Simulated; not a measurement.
## BCSi⁺, triplet: the ladder up to UCCSDT(Q)

Geometry: that of the BCSi, doublet, kept fixed.

| atom | x (Å) | y (Å) | z (Å) |
| --- | --- | --- | --- |
| B | 0.0000 | 0.0000 | -1.4721 |
| C | 0.0000 | 0.0000 | -0.1021 |
| Si | 0.0000 | 0.0000 | 1.5743 |

Basis cc-pVDZ. Correlated methods freeze the noble-gas cores, which leaves 10 electrons in 39 orbitals. Prefix R: restricted or restricted open-shell reference; prefix U: unrestricted. Active spaces: frontier = (10e, 10o) about the gap.

Full CI isn't at hand for all of this; UCCSDT(Q) serves as the reference, and is uncertain by about the last step of the cluster series. The frozen core follows each run's orbitals, which can shift R against U totals by a few meV.

For open shells CISD is restricted-active-space CI with the open shells as a complete middle space.

```
UHF ⟨S²⟩                          : 2.033
T1 diagnostic (RCCSD)             : 0.0253
largest doubles amplitude (RCCSD) : 0.065
T1 diagnostic (UCCSD)             : 0.0228
```

```tsv
level	E − E(RHF) (eV)
UHF	-0.0959
RMP2	-5.2830
UMP2	-5.2781
RCCSD	-6.1710
UCCSD	-6.1742
RCCSD(T)	-6.4482
UCCSD(T)	-6.4474
```

Task: Estimate how far UCCSDT(Q) in cc-pVDZ lies from RCCSD(T). The table doesn't fix it; the size of (T) and the diagnostics are the guide.

Result: UCCSDT(Q) in cc-pVDZ lies 73 meV below RCCSD(T), which is 26 % of the (T) step (-277 meV). The diagnostics give no warning, yet the rest is a sizeable part of (T). The miss exceeds 1 kcal/mol.

The other levels:

```tsv
level	E − E(UCCSDT(Q)) (meV)	share of correlation (%)	wall time
CISD	843	87.08	3.3 s
BCCD(T)	71	98.91	6.5 s
RCCSDT	24	99.63	–
UCCSDT	23	99.64	–
RCCSDT(Q)	2	99.96	38 s
CASSCF (frontier space)	4440	31.90	–
MRCISD (frontier space)	463	92.90	–
MRCISD+Q (frontier space)	67	98.97	84 s
```

The correlation energy at UCCSDT(Q), counted from RHF, is -6.521 eV. That run took 41 s on 1 thread of Arm Neoverse V1, shared host.

Times hold each run's SCF and search for its determinant on a shared host, so for small cases they say little of a method's own cost; they ran on 1 thread of Arm Neoverse V1.
